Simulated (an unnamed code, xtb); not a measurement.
Pulling on the C1–Si2 bond in CH6Si (SMILES C[SiH3]) (multiplicity 1 held, fragments rigid). Energies count from the point at 1.876 Å.
Geometry at that point (charge 0, multiplicity 1):
```xyz
8

C     -1.23649    -0.11630     0.01880
Si     0.63119     0.05937    -0.00960
H     -1.68363     0.59556     0.71505
H     -1.52802    -1.12126     0.32947
H     -1.65960     0.06753    -0.97046
H      1.02085     1.42678    -0.43242
H      1.23270    -0.91039    -0.95733
H      1.19998    -0.19156     1.33724
```

R- and RO- levels are restricted; in cc, def2 and unpolarised 6-31G sets they are followed outwards from rest. U- levels take the lowest unrestricted solution at each point, which mixes spins at long bonds. Levels need not reach the same state.

Frozen-core correlation.

The values were computed with the unnamed code with Gaussian orbitals; xtb for the GFN methods. Each number belongs to the level named beside it. The GFN methods have no spin term and hold the electronic entropy of 300 K.

### Question
One of these levels gives 3.544 eV for the energy at R = 6.004 Å. Which?
A) R-SCS-MP2/cc-pV(D+d)Z
B) GFN2-xTB
C) U-MP2/cc-pV(D+d)Z

### Answer
A, R-SCS-MP2/cc-pV(D+d)Z. The others give 4.693 (GFN2-xTB), 4.231 (U-MP2/cc-pV(D+d)Z)

Doubts at one or more of the structures used: a spin-contaminated determinant (U-MP2/cc-pV(D+d)Z); a restricted determinant that unrestricted orbitals would lower (R-SCS-MP2/cc-pV(D+d)Z).
